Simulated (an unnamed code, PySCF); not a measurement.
Species: C$_{4}$H$_{9}$O$_{2}$ (charge 0, doublet). It need not be the lowest isomer of its formula. SMILES: [CH2]OC(C)OC
Structure (B3LYP-D3(BJ)/def2-TZVP (unnamed code) minimum search):
```
C
O 1 1.3832
H 1 1.1021 2 110.51
C 2 1.4210 1 114.31 3 50.26
H 4 1.0877 2 106.69 1 -175.47
H 4 1.0917 5 109.63 2 120.55
H 4 1.0964 5 109.27 6 119.62
O 1 1.4393 3 106.94 2 117.66
C 8 1.3525 1 116.16 3 34.31
H 9 1.0788 8 114.04 1 -179.51
H 9 1.0847 10 121.58 8 -152.54
C 1 1.5099 3 111.74 2 -121.44
H 12 1.0897 1 109.88 3 -60.60
H 12 1.0898 13 109.14 1 119.86
H 12 1.0899 13 109.28 14 119.29
```
Charge 0, spin multiplicity 2.


Quantity: enthalpy of formation at 298 K (from the atomisation energy, B3LYP-D3(BJ)/def2-TZVP harmonic zero-point and thermal terms from PySCF, and the atoms' enthalpies of formation in the G2/97 table; no spin-orbit terms, and no core term in the frozen-core levels), in kcal/mol. Correlated levels leave the core frozen unless marked. Open shells are spin-unrestricted. Spin-orbit coupling is left out. No relativistic terms. The coupled-cluster limit lacks core correlation, which all-electron functionals hold. CBS(X,Y): correlation extrapolated as X^-3; Hartree-Fock from the larger set. [CCSD(T)-MP2]/basis is that difference in the basis named.

| level | program | enthalpy of formation at 298 K (kcal/mol) |
|---|---|---|
| revPBE/def2-TZVPD | unnamed code | -25.6 |
| PBE0/def2-TZVP | unnamed code | -50.0 |

Question: Predict the RI-MP2/CBS(cc-pVTZ,cc-pVQZ)+[CCSD(T)-MP2]/cc-pVTZ result (unnamed code).

Answer: -48.2 kcal/mol, so PBE0/def2-TZVP differs from it by -1.8 kcal/mol.
